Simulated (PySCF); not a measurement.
# C₄H₇O−: runs on many settings, part 2 of 2

PySCF 2.14.0. Atoms count from 0.

### Step 5. Spin-spin couplings: revPBE/Sadlej pVTZ

The job: settings as JSON, then the geometry in Å.

```
{"job": {"kind": "j", "xc": "revPBE", "basis": "Sadlej pVTZ"}, "charge": -1, "multiplicity": 1}
C     -1.585083    -0.410410    -0.042132
C     -0.440343     0.611176     0.027782
C      0.852240     0.016613     0.494939
C      1.955059    -0.063660    -0.294653
O      2.130244     0.327840    -1.481686
H     -2.513189     0.048547    -0.394320
H     -1.318453    -1.217903    -0.721221
H     -1.768604    -0.840436     0.943749
H     -0.263353     1.019448    -0.969960
H     -0.769309     1.438928     0.681820
H      0.880253    -0.377833     1.507307
H      2.841736    -0.552996     0.222348
```

Level: revPBE/Sadlej pVTZ indirect spin-spin coupling, non-relativistic, gas phase.

Standard output:

```text
coarse grid: 9776 points
cycle   1  E = -231.5765348894  dE =  4.906e-01  |g| = 9.881e-01  |ddm| = 2.023e+01
cycle   2  E = -221.7163211158  dE =  9.860e+00  |g| = 3.504e+00  |ddm| = 6.454e+02
cycle   3  E = -231.5711372799  dE = -9.855e+00  |g| = 9.248e-01  |ddm| = 6.457e+02
cycle   4  E = -231.8020698374  dE = -2.309e-01  |g| = 3.437e-01  |ddm| = 2.395e+00
cycle   5  E = -231.8181857164  dE = -1.612e-02  |g| = 2.733e-01  |ddm| = 3.222e+00
cycle   6  E = -231.8351912616  dE = -1.701e-02  |g| = 1.048e-01  |ddm| = 1.261e+00
cycle   7  E = -231.8376390416  dE = -2.448e-03  |g| = 3.190e-02  |ddm| = 4.635e-01
cycle   8  E = -231.8378582606  dE = -2.192e-04  |g| = 7.966e-03  |ddm| = 1.292e-01
cycle   9  E = -231.8378707938  dE = -1.253e-05  |g| = 1.835e-03  |ddm| = 4.376e-02
cycle  10  E = -231.8378718313  dE = -1.037e-06  |g| = 4.024e-04  |ddm| = 2.526e-02
final grid: 93648 points
cycle  11  E = -231.8490760697  dE = -1.866e-05  |g| = 1.742e-02  |ddm| = 8.962e-01
cycle  12  E = -231.8485486111  dE =  5.275e-04  |g| = 5.144e-02  |ddm| = 2.031e-01
cycle  13  E = -231.8491286544  dE = -5.800e-04  |g| = 7.007e-03  |ddm| = 1.654e-01
cycle  14  E = -231.8491417790  dE = -1.312e-05  |g| = 7.036e-04  |ddm| = 4.195e-02
cycle  15  E = -231.8491418840  dE = -1.050e-07  |g| = 3.907e-04  |ddm| = 9.962e-03
cycle  16  E = -231.8491419300  dE = -4.596e-08  |g| = 6.768e-05  |ddm| = 4.213e-03
cycle  17  E = -231.8491419311  dE = -1.095e-09  |g| = 2.503e-05  |ddm| = 5.271e-04
cycle  18  E = -231.8491419313  dE = -1.736e-10  |g| = 6.267e-06  |ddm| = 7.839e-05
converged SCF energy = -231.8491419313

Indirect spin-spin couplings (Hz)
  i      j    bonds     total        FC       PSO       DSO        SD
  0 C    1 C    1     25.549    25.637    -0.261     0.174         -
  0 C    2 C    2      0.027     0.310    -0.292     0.010         -
  0 C    3 C    3      0.679     0.633     0.084    -0.038         -
  0 C    4 O    4     -0.537    -0.546    -0.011     0.020         -
  0 C    5 H    1     99.889    98.183     1.068     0.639         -
  0 C    6 H    1    111.192   109.761     0.775     0.657         -
  0 C    7 H    1    108.067   106.470     0.941     0.656         -
  0 C    8 H    2     -2.965    -2.904     0.114    -0.174         -
  0 C    9 H    2      0.867     0.942     0.106    -0.181         -
  0 C   10 H    3      0.262     0.255     0.081    -0.074         -
  0 C   11 H    4     -1.590    -1.538     0.211    -0.264         -
  1 C    2 C    1     38.524    39.725    -1.423     0.222         -
  1 C    3 C    2      1.304     1.376    -0.064    -0.008         -
  1 C    4 O    3     -0.894    -1.058     0.159     0.005         -
  1 C    5 H    2     -2.584    -2.539     0.154    -0.199         -
  1 C    6 H    2     -3.525    -3.581     0.205    -0.150         -
  1 C    7 H    2     -3.873    -3.893     0.188    -0.167         -
  1 C    8 H    1    108.747   107.328     0.489     0.931         -
  1 C    9 H    1    102.226   100.479     0.849     0.898         -
  1 C   10 H    2      4.634     4.886    -0.015    -0.237         -
  1 C   11 H    3      5.711     5.896     0.255    -0.440         -
  2 C    3 C    1     78.584    84.327    -5.990     0.248         -
  2 C    4 O    2      2.425    -0.430     2.803     0.052         -
  2 C    5 H    3      7.219     7.521     0.099    -0.401         -
  2 C    6 H    3      1.373     1.387    -0.078     0.064         -
  2 C    7 H    3      2.091     2.041    -0.002     0.052         -
  2 C    8 H    2     -4.258    -4.170    -0.048    -0.041         -
  2 C    9 H    2     -3.682    -3.582     0.018    -0.118         -
  2 C   10 H    1    131.831   129.397     1.441     0.993         -
  2 C   11 H    2     21.587    22.559    -0.733    -0.239         -
  3 C    4 O    1     37.887    28.397     9.574    -0.085         -
  3 C    5 H    4      0.347     0.410     0.226    -0.288         -
  3 C    8 H    3      4.433     4.699    -0.390     0.125         -
  3 C    9 H    3      3.273     3.428     0.163    -0.318         -
  3 C   10 H    2      6.080     7.191    -0.825    -0.286         -
  3 C   11 H    1    116.237   115.312    -0.215     1.140         -
  4 O   10 H    3     -0.683    -2.018     0.991     0.343         -
  4 O   11 H    2     -5.830    -7.198     1.073     0.294         -
  5 H    6 H    2    -11.157   -10.673     2.141    -2.625         -
  5 H    7 H    2    -10.862   -10.433     2.177    -2.606         -
  5 H    8 H    3      2.380     2.472     0.388    -0.479         -
  5 H    9 H    3      2.041     2.103     0.361    -0.424         -
  5 H   10 H    4     -0.651    -0.215     1.103    -1.539         -
  6 H    7 H    2    -11.804   -11.366     2.095    -2.533         -
  6 H    8 H    3      3.192     3.233     0.284    -0.325         -
  6 H    9 H    3      9.673    10.523     1.956    -2.806         -
  6 H   10 H    4     -0.203    -0.039     0.495    -0.659         -
  7 H    8 H    3     10.567    11.417     1.919    -2.768         -
  7 H    9 H    3      3.112     3.211     0.440    -0.539         -
  8 H    9 H    2    -12.002   -11.623     1.604    -1.983         -
  8 H   10 H    3      7.326     8.246     1.873    -2.793         -
  8 H   11 H    4     -0.845    -0.196     1.127    -1.775         -
  9 H   10 H    3      3.019     3.135     0.497    -0.613         -
  9 H   11 H    4     -1.525    -1.100     1.109    -1.533         -
 10 H   11 H    3      3.757     3.831    -0.117     0.043         -
```

Wall time 46 s (1 thread of Arm Neoverse N1, shared host); peak memory 0.51 GiB.

The basis is not made for couplings: without tight functions at the nuclei these values are rough.

Couplings of 1 Hz or more over one to four bonds, nine at most for each number, with means over like pairs (isotopes 13C, 1H, 17O):

```
   pair  bonds  J (Hz)  Fermi contact (Hz)  dihedral (°)
 C2–H10      1   131.8               129.4             –
 C3–H11      1   116.2               115.3             –
  C0–H5      1   106.4               104.8             –
  C1–H8      1   105.5               103.9             –
  C2–C3      1    78.6                84.3             –
  C1–C2      1    38.5                39.7             –
  C3–O4      1    37.9                28.4             –
  C0–C1      1    25.5                25.6             –
 C2–H11      2    21.6                22.6             –
  H8–H9      2   -12.0               -11.6             –
  H5–H6      2   -11.3               -10.8             –
 C3–H10      2     6.1                 7.2             –
 O4–H11      2    -5.8                -7.2             –
 C1–H10      2     4.6                 4.9             –
  C2–H8      2    -4.0                -3.9             –
  C1–H5      2    -3.3                -3.3             –
  C2–O4      2     2.4                -0.4             –
 C1–H11      3     5.7                 5.9          -179
 H8–H10      3     5.2                 5.7             –
  H5–H8      3     5.2                 5.5             –
  C3–H8      3     3.9                 4.1             –
H10–H11      3     3.8                 3.8            -1
  C2–H5      3     3.6                 3.6             –
 C0–H11      4    -1.6                -1.5             –
 H8–H11      4    -1.2                -0.6             –
```

Means hide unlike values in this fixed geometry: H8–H10 from 3.0 to 7.3 Hz; H5–H8 from 2.0 to 10.6 Hz; C2–H5 from 1.4 to 7.2 Hz. They hold only if the pairs exchange fast.

The spin-dipole term was not solved, so all couplings lack that part.

The response was solved for the nuclei of C, H alone, so couplings that need other nuclei can be missing.

Quadrupole couplings from the field gradients of the same density:

```
atom  isotope  eQq/h (MHz)     η
  O4      17O        7.129  0.83
```

Shifts (OLYP/6-31++G**, unscaled) and these couplings together give the proton spectrum at 400 MHz below.

1H NMR δ 9.32 (dt, J = 3.8, 1.2 Hz, 1H), 3.41 (td, J = 5.2, 3.8 Hz, 1H), 3.05 (quint of d, J = 5.2, 1.2 Hz, 2H), 0.56 (t, J = 5.2 Hz, 3H). The letters are first-order; like nuclei with unlike couplings give more lines.

### Step 6. NMR shieldings: WP04/def2-TZVP

Same as in step 5 but for these lines:

```diff
@@ -1,2 +1,2 @@
-{"job": {"kind": "j", "xc": "revPBE", "basis": "Sadlej pVTZ"}, "charge": -1, "multiplicity": 1}
+{"job": {"kind": "nmr", "xc": "WP04", "basis": "def2-TZVP", "pop": false, "scf": {"damp": 0.1}}, "charge": -1, "multiplicity": 1}
 C     -1.585083    -0.410410    -0.042132
```

With the program's defaults for keys left out, this is: GIAO WP04/def2-TZVP NMR shielding, non-relativistic, gas phase.

Standard output:

```text
damping 0.10 in the first 6 cycles
final grid: 93648 points
cycle   1  E = -237.1572284658  dE =  4.834e-01  |g| = 1.284e+00  |ddm| = 2.576e+00
cycle   2  E = -234.2475003753  dE =  2.910e+00  |g| = 2.980e+00  |ddm| = 7.491e+01
cycle   3  E = -221.6762822252  dE =  1.257e+01  |g| = 6.846e+00  |ddm| = 7.517e+01
cycle   4  E = -165.7939177306  dE =  5.588e+01  |g| = 1.103e+01  |ddm| = 3.643e+01
cycle   5  E = -133.1136838276  dE =  3.268e+01  |g| = 1.708e+01  |ddm| = 3.780e+01
cycle   6  E = -81.9599500209  dE =  5.115e+01  |g| = 1.593e+01  |ddm| = 2.102e+01
cycle   7  E = -56.5502921671  dE =  2.541e+01  |g| = 2.095e+01  |ddm| = 4.489e+01
cycle   8  E = -194.9080481979  dE = -1.384e+02  |g| = 8.724e+00  |ddm| = 7.094e+01
cycle   9  E = -169.1302344011  dE =  2.578e+01  |g| = 8.816e+00  |ddm| = 9.267e+01
cycle  10  E = -224.6183085211  dE = -5.549e+01  |g| = 6.074e+00  |ddm| = 8.271e+01
cycle  11  E = -232.3941625197  dE = -7.776e+00  |g| = 3.884e+00  |ddm| = 3.322e+01
cycle  12  E = -235.3161568139  dE = -2.922e+00  |g| = 3.199e+00  |ddm| = 2.426e+01
cycle  13  E = -236.1799284723  dE = -8.638e-01  |g| = 2.124e+00  |ddm| = 1.568e+00
cycle  14  E = -236.9555576895  dE = -7.756e-01  |g| = 1.544e+00  |ddm| = 1.480e+00
cycle  15  E = -237.4299340096  dE = -4.744e-01  |g| = 5.429e-01  |ddm| = 1.509e+00
cycle  16  E = -237.5049698006  dE = -7.504e-02  |g| = 1.985e-01  |ddm| = 8.557e-01
cycle  17  E = -237.5109576596  dE = -5.988e-03  |g| = 1.119e-01  |ddm| = 4.016e-01
cycle  18  E = -237.5140953129  dE = -3.138e-03  |g| = 1.727e-02  |ddm| = 1.564e-01
cycle  19  E = -237.5141640250  dE = -6.871e-05  |g| = 6.253e-03  |ddm| = 3.798e-02
cycle  20  E = -237.5141720110  dE = -7.986e-06  |g| = 2.282e-03  |ddm| = 6.982e-03
cycle  21  E = -237.5141733774  dE = -1.366e-06  |g| = 3.952e-04  |ddm| = 5.192e-03
cycle  22  E = -237.5141734188  dE = -4.145e-08  |g| = 7.658e-05  |ddm| = 8.786e-04
cycle  23  E = -237.5141734202  dE = -1.332e-09  |g| = 2.652e-05  |ddm| = 1.903e-04
cycle  24  E = -237.5141734203  dE = -1.423e-10  |g| = 1.285e-05  |ddm| = 5.094e-05
converged SCF energy = -237.5141734203

GIAO shielding tensors (ppm)
atom      isotropic    diamagn.    paramagn.     s11        s22        s33       span
  0 C      156.425     245.978     -89.553    139.570    151.855    177.849     38.279
  1 C      154.381     242.113     -87.732    133.748    160.538    168.857     35.110
  2 C      100.139     258.448    -158.309     19.583    126.231    154.602    135.020
  3 C       17.778     241.941    -224.162    -87.885     59.394     81.826    169.712
  4 O       55.874     410.235    -354.361   -136.522    -31.658    335.802    472.324
  5 H       31.527      31.284       0.243     27.698     29.268     37.613      9.915
  6 H       31.661      31.478       0.184     28.914     30.298     35.772      6.857
  7 H       31.957      31.802       0.155     29.097     30.643     36.131      7.034
  8 H       28.992      31.406      -2.414     25.314     28.833     32.828      7.515
  9 H       30.739      31.389      -0.650     25.193     30.444     36.580     11.387
 10 H       29.937      34.849      -4.912     27.899     28.902     33.010      5.110
 11 H       24.250      28.112      -3.862     20.870     25.079     26.802      5.933
```

It took 43 s on 1 thread of Arm Neoverse N1, shared host; peak memory 0.73 GiB.

Key values: δ C3 162.2, C2 79.8, C1 25.6, C0 23.5, H11 8.09, H8 2.47 ppm (means over like atoms).

### Step 7. Run by run: NMR shifts

Shifts (ppm) of some atoms, chosen among heavy atoms and hydrogens apart, with basis size and wall time:

```
               run     C3    C2    C1    C0   H11   H10     O4  functions  time
    OLYP/6-31++G**  149.1  84.4  26.5  20.7  9.32  3.41  295.1        132  27 s
OLYP/6-311+G(2d,p)  157.2  87.0  24.8  20.1  9.39  3.07  295.1        177  34 s
    WP04/def2-TZVP  162.2  79.8  25.6  23.5  8.09  2.40  265.8        197  43 s
```

### Step 8. What came out

This closing draws on all 2 parts.

```
                                                               quantity                                            value
                                13C shifts against TMS (OLYP/6-31++G**)                      149.1, 84.4, 26.5, 20.7 ppm
1H shifts against TMS (OLYP/6-31++G**, means over atoms taken as alike)                       9.32, 3.41, 3.05, 0.56 ppm
                                17O shifts against H2O (OLYP/6-31++G**)                                        295.1 ppm
                     largest coupling of the table (revPBE/Sadlej pVTZ)                         1J(C,H) C2–H10, 131.8 Hz
                                               range of the shift of O4                               265.8 to 295.1 ppm
                                          property runs in this session  5, of which 1 failed and 0 gave unsound results
```

**Reading.** Single values in the summary come from the first sound run of each kind (OLYP/6-31++G**; revPBE/Sadlej pVTZ), which need not be the best level. At OLYP/6-31++G**: The largest span, 440 ppm, is at O4, where the paramagnetic term is -378 ppm. Of the pairs tabulated at revPBE/Sadlej pVTZ, C2–H10 couples most strongly (131.8 Hz; Fermi contact 129.4 Hz). Couplings across rotatable bonds belong to this one conformer; where others are populated, the observed values are averages. In ppm, O4 moves most: its shift spreads over 29.4 ppm, from 265.8 (WP04/def2-TZVP) to 295.1 (OLYP/6-311+G(2d,p)). Couplings from bases without tight functions are rough. At OLYP/6-31++G** the HOMO lies above zero (+1.21 eV), as often for anions in the gas phase: self-interaction error lifts it, or the electron is held by the finite basis alone; counter-ions and solvent are missing.
